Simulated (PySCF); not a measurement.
## Where the electron goes

Species: C₃H₅F.
Numbering: `[F:1][CH:2]1[CH2:3][CH2:4]1` (hydrogens: H5 on C2; H6, H7 on C3; H8, H9 on C4)

Structure used (PBE0-D3(BJ)/def2-SVP), in Å, numbered top down from 1:
```xyz
9
C3H5F angstrom
F      0.8758   -1.5432   -0.7187
C      0.6011   -0.5451    0.1595
C     -0.8161   -0.1242    0.3106
C      0.1802    0.7696   -0.3919
H      1.2552   -0.5851    1.0371
H     -1.1826    0.1548    1.3020
H     -1.5432   -0.6430   -0.3193
H      0.1053    0.8336   -1.4804
H      0.5243    1.6826    0.1013
```

Method: PySCF, TDDFT B3LYP/def2-SVPD, vertical, gas phase, core orbitals frozen in the response.

Frontier orbitals with the atoms that hold most of them (Löwdin shares over 4%, at most four atoms; ? is withheld):

```csv
orbital,ε (eV),atoms
HOMO-3,-10.99,"F1 54%, C2 13%, C4 11%, C3 11%"
HOMO-2,-10.33,"C3 26%, C4 26%, H7 12%, H8 12%"
HOMO-1,-8.47,?
HOMO,?,"C2 29%, F1 24%, C4 18%, C3 18%"
LUMO,0.64,?
LUMO+1,1.08,"H7 16%, H8 16%, H5 15%, C2 12%"
LUMO+2,1.23,"C4 16%, C3 16%, H6 16%, H9 16%"
```

**Question.** Give the leading atoms of the LUMO.

**Answer.** C2 (bonded to 2 C, F and H) 17%; C4 (bonded to 2 C and 2 H) 17%; C3 (bonded to 2 C and 2 H) 17%; H9 (bonded to C) 14%. By element: carbon 51%, hydrogen 14% or more.

**Question.** Give the leading atoms of the HOMO-1.

**Answer.** C3 (bonded to 2 C and 2 H) 29%; C4 (bonded to 2 C and 2 H) 29%; C2 (bonded to 2 C, F and H) 14%; F1 (bonded to C) 12%. By element: carbon 72%, fluorine 12%.

**Question.** What is the HOMO energy, and the HOMO–LUMO gap?

**Answer.** ε(HOMO) = -8.06 eV; the gap is 8.70 eV (0.3196 hartree).

**Question.** How does S1 compare with the orbital gap of 8.70 eV?

**Answer.** S1 is at 7.63 eV (f = 0.0041), 1.07 eV below the gap, made of HOMO→LUMO (96%). 

**Question.** Give energy, strength and leading configuration of S1, S2, S3 and S5, and follow the Löwdin shares of the leading atoms from the occupied to the empty orbital.

**Answer.** 
- S1 (7.63 eV, f 0.0041), HOMO→LUMO (96%): C2 29% → 17%, F1 24% → at most 15%, C4 18% → 17%
- S2 (8.04 eV, f 0.0021), HOMO-1→LUMO (97%): C3 29% → 17%, C4 29% → 17%, C2 14% → 17%
- S3 (8.06 eV, f 0.016), HOMO→LUMO+1 (94%): C2 29% → 12%, F1 24% → at most 13%, H7 at most 11% → 16%, H8 at most 11% → 16%
- S5 (8.47 eV, f 0.020), HOMO-1→LUMO+1 (94%): C3 29% → at most 13%, C4 29% → at most 13%, H7 at most 13% → 16%, H8 at most 13% → 16%

Löwdin shares depend on the basis, the more so with diffuse functions.

Timing: the TDDFT B3LYP/def2-SVPD run behind this (9 atoms in its input) took 20 s of wall time on one thread (processor not recorded).
